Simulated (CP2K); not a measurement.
# C4H8O (2-butanone): B3LYP/6-31G(d) (spherical functions), part 2 of 2

CP2K 2026.2.

## 3. The distorted shape at the same level

The input, qs.inp:

```
&GLOBAL
   PROJECT qs
   RUN_TYPE ENERGY
   PRINT_LEVEL MEDIUM
&END

&FORCE_EVAL
   METHOD QS
   &DFT
      BASIS_SET_FILE_NAME ./6_31gs.basis
      POTENTIAL_FILE_NAME POTENTIAL
      &QS
         METHOD GAPW
         EPS_DEFAULT 1.0E-10
      &END
      &MGRID
         CUTOFF 280
         REL_CUTOFF 50
         NGRIDS 4
      &END
      &POISSON
         PERIODIC NONE
         POISSON_SOLVER MULTIPOLE
      &END
      &SCF
         SCF_GUESS ATOMIC
         EPS_SCF 1.0E-07
         MAX_SCF 100
         ADDED_MOS 10
         &DIAGONALIZATION
            ALGORITHM STANDARD
         &END
         &MIXING
            METHOD DIRECT_P_MIXING
            ALPHA 0.4
         &END
      &END
      &XC
         &XC_FUNCTIONAL
            &HYB_GGA_XC_B3LYP
            &END
         &END
         &HF
            FRACTION 0.2
            &SCREENING
               EPS_SCHWARZ 1.0E-10
            &END
            &MEMORY
               MAX_MEMORY 1050
            &END
         &END
      &END
      &PRINT
         &MOMENTS
            PERIODIC F
            REFERENCE COM
            MAX_MOMENT 1
         &END
         &MO ON
            ENERGIES T
            OCCUPATION_NUMBERS T
            NDIGITS 6
            &EACH
               QS_SCF 0
            &END
            ADD_LAST NUMERIC
         &END
         &LOWDIN ON
         &END
         &HIRSHFELD OFF
         &END
      &END
   &END
   &SUBSYS
      &CELL
         ABC 10.9 11.4 10.1
         PERIODIC NONE
      &END
      &COORD
         C     -1.520461     1.207196    -0.689447
         C      0.104000     0.866600     0.400200
         C      0.917600    -0.253800    -0.206600
         C      0.580900    -1.652300     0.236700
         O      1.778900    -0.032900    -1.021800
         H     -2.104661     2.024896    -0.263647
         H     -1.246061     1.480096    -1.710147
         H     -2.166661     0.327096    -0.736147
         H     -0.181700     0.612400     1.425300
         H      0.731300     1.759600     0.423400
         H     -0.499800    -1.816400     0.230900
         H      0.914800    -1.787200     1.270500
         H      1.077500    -2.382200    -0.399800
      &END
      &TOPOLOGY
         &CENTER_COORDINATES
         &END
      &END
      &KIND C
         BASIS_SET 6-31Gs
         POTENTIAL ALL
         LEBEDEV_GRID 194
         RADIAL_GRID 100
      &END
      &KIND O
         BASIS_SET 6-31Gs
         POTENTIAL ALL
         LEBEDEV_GRID 194
         RADIAL_GRID 100
      &END
      &KIND H
         BASIS_SET 6-31Gs
         POTENTIAL ALL
         LEBEDEV_GRID 194
         RADIAL_GRID 100
      &END
   &END
&END
```

The run is started by

```bash
$ OMP_NUM_THREADS=1 cp2k.psmp -i qs.inp -o qs.out
```

Output:

```text
CP2K| version string:                                       CP2K version 2026.2
 CP2K| Input file name                                                    qs.inp

 GLOBAL| Basis set file name                                      ./6_31gs.basis
 GLOBAL| Potential file name                                           POTENTIAL
 GLOBAL| Coordinate file name                                      __STD_INPUT__
 GLOBAL| Method name                                                        CP2K
 GLOBAL| Project name                                                         qs
 GLOBAL| Run type                                                         ENERGY
 GLOBAL| FFT library                                                       FFTW3
 GLOBAL| Diagonalization library                                       ScaLAPACK
 GLOBAL| Global print level                                               MEDIUM
 GLOBAL| Total number of message passing processes                             1
 GLOBAL| Number of threads for this process                                    1
 GLOBAL| CPU model name                                                  UNKNOWN

 CELL| Volume [angstrom^3]:                                          1255.026000
 CELL| Vector a [angstrom]:      10.900     0.000     0.000   |a| =    10.900000
 CELL| Vector b [angstrom]:       0.000    11.400     0.000   |b| =    11.400000
 CELL| Vector c [angstrom]:       0.000     0.000    10.100   |c| =    10.100000
 CELL| Angle (b,c), alpha [degree]:                                    90.000000
 CELL| Angle (a,c), beta  [degree]:                                    90.000000
 CELL| Angle (a,b), gamma [degree]:                                    90.000000
 CELL| Numerically orthorhombic:                                             YES
 CELL| Periodicity                                                          NONE

 GENERATE|  Preliminary Number of Bonds generated:                             0
 GENERATE|  Achieved consistency in connectivity generation.

 PW_GRID| Information for grid number                                          1
 PW_GRID| Cutoff [a.u.]                                                     24.5
 PW_GRID| spherical cutoff:                                                   NO
 PW_GRID|   Bounds   1              0      49                Points:          50
 PW_GRID|   Bounds   2              0      49                Points:          50
 PW_GRID|   Bounds   3              0      49                Points:          50
 PW_GRID| Volume element (a.u.^3)  0.6775E-01     Volume (a.u.^3)      8469.3354
 PW_GRID| Grid span                                                    HALFSPACE

 DFT| Spin restricted Kohn-Sham (RKS) calculation                            RKS
 DFT| Multiplicity                                                             1
 DFT| Number of spin states                                                    1
 DFT| Charge                                                                   0
 DFT| Self-interaction correction (SIC)                                       NO
 DFT| Cutoffs: density                                              1.000000E-10
 DFT|          gradient                                             1.000000E-10
 DFT|          tau                                                  1.000000E-10
 DFT|          cutoff_smoothing_range                               0.000000E+00
 DFT| XC density smoothing                                                  NONE
 DFT| XC derivatives                                                          PW

 FUNCTIONAL| HYB_GGA_XC_B3LYP:
 FUNCTIONAL| {scale=1.000, spin-unpolarized}

[... 215 lines left out ...]
  Step     Update method      Time    Convergence         Total energy    Change
[... 1 line left out ...]
  Decoupling Energy:                                               0.0000012602
[... 2 lines left out ...]
  Decoupling Energy:                                               0.0001774249
[... 1 line left out ...]
  Decoupling Energy:                                               0.0002162822
[... 1 line left out ...]
  Decoupling Energy:                                               0.0002861587
[... 1 line left out ...]
  Decoupling Energy:                                               0.0003046252
[... 1 line left out ...]
  Decoupling Energy:                                               0.0003205225
[... 1 line left out ...]
  Decoupling Energy:                                               0.0003349084
[... 1 line left out ...]
  Decoupling Energy:                                               0.0003334886
     8 DIIS/Diag.  0.70E-03    1.8     0.00061295      -232.4132699483 -2.72E-06
  Decoupling Energy:                                               0.0003347503
     9 DIIS/Diag.  0.94E-03    1.8     0.00025677      -232.4132699916 -4.33E-08
  Decoupling Energy:                                               0.0003338643
    10 DIIS/Diag.  0.92E-04    1.8     0.00003213      -232.4132703464 -3.55E-07
  Decoupling Energy:                                               0.0003338652
    11 DIIS/Diag.  0.25E-04    1.8     0.00001027      -232.4132703535 -7.09E-09
  Decoupling Energy:                                               0.0003338687
    12 DIIS/Diag.  0.48E-05    1.8     0.00000247      -232.4132703541 -6.69E-10
  Decoupling Energy:                                               0.0003338728
    13 DIIS/Diag.  0.22E-05    1.8     0.00000112      -232.4132703541 -1.89E-11
  Decoupling Energy:                                               0.0003338759
    14 DIIS/Diag.  0.21E-05    1.8     0.00000069      -232.4132703541 -5.34E-12
  Decoupling Energy:                                               0.0003338725
    15 DIIS/Diag.  0.50E-06    1.8     0.00000017      -232.4132703541 -1.34E-12
  Decoupling Energy:                                               0.0003338733
    16 DIIS/Diag.  0.19E-06    1.8     0.00000009      -232.4132703541 -1.99E-13

  *** SCF run converged in    16 steps ***

  Electronic density on regular grids:        -30.8652759149        9.1347240851
  Core density on regular grids:               40.0000000000        0.0000000000
  Hard and soft densities (Lebedev):          -66.3507943663      -57.2160700299
  Total Rho_soft + Rho1_hard - Rho1_soft      -40.0000002512
  Total charge density (r-space):              -0.0000002512
  Total Rho_soft + Rho0_soft (g-space):        -0.0000069169

  Overlap energy of the core charge distribution:               0.00000890921739
  Self energy of the core charge distribution:               -200.64489837502853
  Core Hamiltonian energy:                                    -31.80253184225030
  Hartree energy:                                              72.78489965454041
  Exchange-correlation energy:                                -11.40829080698196
  Hartree-Fock Exchange energy:                                -6.34034065437700

  GAPW| Exc from hard and soft atomic rho1:                   -15.45714250836661
  GAPW| local Eh = 1 center integrals:                        -39.54497473090193

  Total energy:                                              -232.41327035414852

 MO| EIGENVALUES AND OCCUPATION NUMBERS
 MO|
 MO|  Index      Eigenvalue [a.u.]        Eigenvalue [eV]             Occupation
 MO|      1             -19.125267            -520.424979               2.000000
 MO|      2             -10.264988            -279.324529               2.000000
 MO|      3             -10.206367            -277.729370               2.000000
[... 26 lines of this table left out ...]
 MO|     30               0.192104               5.227420               0.000000
 MO| Sum:                                                              40.000000
 MO| E(Fermi):           -0.238107 a.u.         -6.479222 eV
 MO| Band gap:            0.213207 a.u.          5.801646 eV

 !-----------------------------------------------------------------------------!
                     Mulliken Population Analysis

 #  Atom  Element  Kind  Atomic population                           Net charge
       1     C        1          6.465655                             -0.465655
       2     C        1          6.340893                             -0.340893
       3     C        1          5.583181                              0.416819
[... 9 lines of this table left out ...]
      13     H        3          0.822991                              0.177009
 # Total charge                             40.000000                 -0.000000

 !-----------------------------------------------------------------------------!

 LOWDIN POPULATION ANALYSIS

 #  Atom  Element  Kind  Atomic population                           Net charge
       1     C        1          6.360389                             -0.360389
       2     C        1          6.255387                             -0.255387
       3     C        1          5.894567                              0.105433
[... 9 lines of this table left out ...]
      13     H        3          0.854622                              0.145378
 # Total charge                             40.000000                 -0.000000

 ELECTRIC/MAGNETIC MOMENTS
  Reference Point [Bohr]             11.34531622     11.15379951      9.30858656
  Charges
    Electronic=    -40.00000000    Core=    40.00000000    Total=     0.00000000
  Dipoles are based on the traditional operator.
  Dipole moment [Debye]
    X= -0.2306674E+01 Y= -0.2958451E+00 Z=  0.1635893E+01  Total=      2.8433103

 ENERGY| Total FORCE_EVAL ( QS ) energy [hartree]           -232.413270354148523

 MEMORY| Estimated peak process memory [MiB]                                 765

 -------------------------------------------------------------------------------
 ----                             MULTIGRID INFO                            ----
 -------------------------------------------------------------------------------
 count for grid        1:           4708          cutoff [a.u.]          140.00
 count for grid        2:            900          cutoff [a.u.]           46.67
 count for grid        3:            207          cutoff [a.u.]           15.56
 count for grid        4:             12          cutoff [a.u.]            5.19
 total gridlevel count  :           5827

 -------------------------------------------------------------------------------
 -                                                                             -
 -                                T I M I N G                                  -
 -                                                                             -
 -------------------------------------------------------------------------------
 SUBROUTINE                       CALLS  ASD         SELF TIME        TOTAL TIME
                                MAXIMUM       AVERAGE  MAXIMUM  AVERAGE  MAXIMUM
 CP2K                                 1  1.0    0.034    0.034   32.919   32.919
 qs_energies                          1  2.0    0.000    0.000   32.514   32.514
 scf_env_do_scf                       1  3.0    0.000    0.000   32.287   32.287
 scf_env_do_scf_inner_loop           16  4.0    0.001    0.001   32.287   32.287
 qs_ks_update_qs_env                 16  5.0    0.000    0.000   30.173   30.173
 rebuild_ks_matrix                   16  6.0    0.000    0.000   30.172   30.172
 qs_ks_build_kohn_sham_matrix        16  7.0    0.002    0.002   30.172   30.172
 qs_vxc_create                       16  8.0    0.000    0.000   14.848   14.848
 xc_vxc_pw_create                    16  9.0    0.116    0.116   14.848   14.848
 xc_functional_eval                 432 10.0    0.003    0.003   13.478   13.478
 libxc_lda_eval                     432 11.0   13.470   13.470   13.476   13.476
 xc_rho_set_and_dset_create          16 10.0    0.078    0.078   11.188   11.188
 fft_wrap_pw1pw2                    293 10.3    0.005    0.005    9.038    9.038
 fft_wrap_pw1pw2_140                194 11.7    0.071    0.071    8.767    8.767
 calculate_vxc_atom                  16  8.0    0.454    0.454    6.991    6.991
 -------------------------------------------------------------------------------

 -------------------------------------------------------------------------------
```

Wall time 33 s (1 thread of Arm Neoverse V1, shared host); peak memory 0.75 GiB.

## 4. Outcome

What follows sums up all 2 parts.

At B3LYP/6-31G* (spherical functions):

```
                                                         quantity          value
                                        first shape: total energy  -232.46196 Eh
                                       first shape: dipole moment         2.75 D
                                         first shape: HOMO energy       -6.49 eV
                                         first shape: LUMO energy       -0.19 eV
                                       first shape: HOMO–LUMO gap        6.30 eV
                                    distorted shape: total energy  -232.41327 Eh
                                   distorted shape: dipole moment         2.84 D
                                     distorted shape: HOMO energy       -6.48 eV
                                     distorted shape: LUMO energy       -0.68 eV
                                   distorted shape: HOMO–LUMO gap        5.80 eV
energy change with the C1–C2 bond stretched from 1.527 to 1.985 Å       1.325 eV
```

**Reading.** With the C1–C2 bond stretched from 1.527 to 1.985 Å the energy rises by 1.32 eV (128 kJ/mol). The first shape isn't relaxed at this level, so the change isn't measured from a minimum.
